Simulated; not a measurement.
Atom: silicon atom, Si, net charge 0, triplet state.

Parts of the frozen-core correlation energy in def2-SVP (unnamed code hartree). Frozen orbitals: 5; correlated occupied orbitals by spin: 3 and 1; virtual: 10 and 12. Open shells are spin-unrestricted. No spin-orbit coupling. Non-relativistic.

```tsv
term	value
reference (HF)	-288.75313
MP2 opposite-spin	?
MP2 same-spin	-0.00691
CCSD correlation	?
(T)	?
CCSDT minus CCSD(T)	-0.00037
CCSDT(Q) minus CCSD(T)	-0.00040
T1 diagnostic	0.010
largest doubles amplitude	0.112
<S^2> of the reference	2.009
```

Problem. Complete the blanks.

Solution. 
- MP2 opposite-spin, value: -0.03658
- CCSD correlation, value: -0.06146
- (T), value: -0.00098
